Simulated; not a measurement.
Reaction: C3H5Cl (SMILES C=C(C)Cl) → C2H2Cl (SMILES C=[C]Cl, doublet) + CH3 (SMILES [CH3], doublet) (the C-C bond breaks)
Each species at its own B3LYP-D3(BJ)/def2-TZVP minimum.

Quantity: bond dissociation energy (enthalpy at 298 K, B3LYP-D3(BJ) rigid-rotor harmonic-oscillator terms), in kcal/mol. UHF or UKS for unpaired electrons; spin-orbit terms are left out. CBS(X,Y): correlation extrapolated as X^-3, Hartree-Fock from the larger set. A bracket is a step between two methods taken in the basis named. The functionals are non-relativistic, so their misses hold any scalar relativity. Double hybrids freeze cores in their MP2 part. '+ core + X2C': CCSD(T) terms for core correlation (cc-pwCVTZ, 1s frozen past Ne) and scalar relativity (cc-pVTZ-DK). The UHF reference of C2H2Cl (C=[C]Cl, doublet) is spin-contaminated (<S^2> up to 0.21 over the pure value in the sets run).

CCSD(T)/CBS(cc-pV(T+d)Z,cc-pV(Q+d)Z) + [CCSDT(Q) - CCSD(T)]/cc-pV(D+d)Z + core + X2C gives 102.0 kcal/mol.

What does PBE/def2-TZVPD give here, and how do the other levels compare?

PBE gives 97.3 kcal/mol, 4.7 kcal/mol below it. Differences of the others: r2SCAN/def2-TZVPD -9.7; PBE0/def2-TZVPD -4.5; wB97M-V/def2-TZVPD 0.5; B2PLYP/def2-TZVPD -4.4; CCSD(T)/CBS(cc-pV(T+d)Z,cc-pV(Q+d)Z) + core + X2C 0.5 kcal/mol. Nearer than PBE: PBE0/def2-TZVPD, wB97M-V/def2-TZVPD, B2PLYP/def2-TZVPD, CCSD(T)/CBS(cc-pV(T+d)Z,cc-pV(Q+d)Z) + core + X2C.
